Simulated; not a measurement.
# Scan of GeH2, singlet

Starting geometry (PBE0/def2-TZVP stationary point for this spin, not checked as a minimum):

```yaml
atoms:
  - { symbol: Ge, position_ang: [0.0000, -0.0303, 0.0000] }
  - { symbol: H, position_ang: [0.0000, 1.0906, -1.1335] }
  - { symbol: H, position_ang: [0.0000, 1.0906, 1.1335] }
```

From there all distances are scaled together; atoms are numbered as listed. Energies are in kcal/mol, counted from the starting geometry at the same level. Kohn–Sham curves are unrestricted where that lies lower.

Basis cc-pVDZ. Only valence electrons are correlated (noble-gas cores and the filled d shells of p-block atoms frozen). Prefix R: restricted or restricted open-shell reference. No spin–orbit coupling is included, and no scalar relativity.

Unrestricted Kohn–Sham rows aren't spin-pure: their determinants' ⟨S²⟩ exceeds S(S+1) by up to 1.95, so they mix in states of higher spin.

Full CI is exact within this basis and frozen core; it isn't the basis-set limit.

```tsv
scale of all distances	full CI	curve A	curve B	curve C	curve D
0.868	20.7	20.1	20.7	20.3	20.7
1.000	0.0	0.0	0.0	0.0	0.0
1.113	7.3	7.6	7.3	8.0	7.4
1.275	32.5	34.0	32.5	34.7	32.7
1.521	74.0	83.9	73.9	80.8	74.4
1.774	104.6	114.9	104.3	120.0	104.5
1.995	119.5	126.2	120.0	145.3	117.0
2.417	129.2	133.6	149.6	175.5	112.6
```

Task: The curves come from B2PLYP, CISD, RCCSD(T), RCCSDT(Q). Compare each with full CI and say which is which.

Result: A: B2PLYP, B: RCCSDT(Q), C: CISD, D: RCCSD(T). Spread of the error against full CI, over the points where both stand: A 10.9, B 20.7, C 46.7, D 17.0 kcal/mol. B2PLYP at 2.417 lies 4.4 kcal/mol (3 %) above the reference in this basis. CISD is cut at a fixed excitation level from one determinant, and lies 46.3 kcal/mol too high at 2.417. RCCSD(T) turns over: its perturbative term grows as the gap closes, and it ends 16.6 kcal/mol too low at 2.417. The program flagged some runs of RCCSDT(Q), RCCSD(T) as in doubt.

In so small a basis the reference is far from its limit. A double hybrid takes much of its correlation from a semilocal functional, which needs less basis, so its difference from the reference holds the reference's basis and frozen-core error beside its own.

Run times: 181 timed runs behind this (inputs of 3 atoms) took 0.66 to 35 s of wall time each (median 2.6 s), on one thread of Intel Xeon Platinum 8259CL. Of these: PBE0/cc-pVDZ (15 runs), 0.72 to 7.5 s each; PBE/cc-pVDZ (8 runs), 0.66 to 9 s each; B2PLYP/cc-pVDZ (8 runs), 1 to 9 s each; CCSD(T)/cc-pVDZ (15 runs), 0.69 to 16 s each; CCSDT(Q)/cc-pVDZ (15 runs), 1.5 to 33 s each; CCSDTQ/cc-pVDZ (8 runs), 7 to 27 s each. Launch command: `dft run in.yaml --threads 1 --pin off --events-out ev --progress --plain --max-ram 2393MiB`. Each time covers all that its run computed. The hosts were shared with other jobs. The program was a development build.
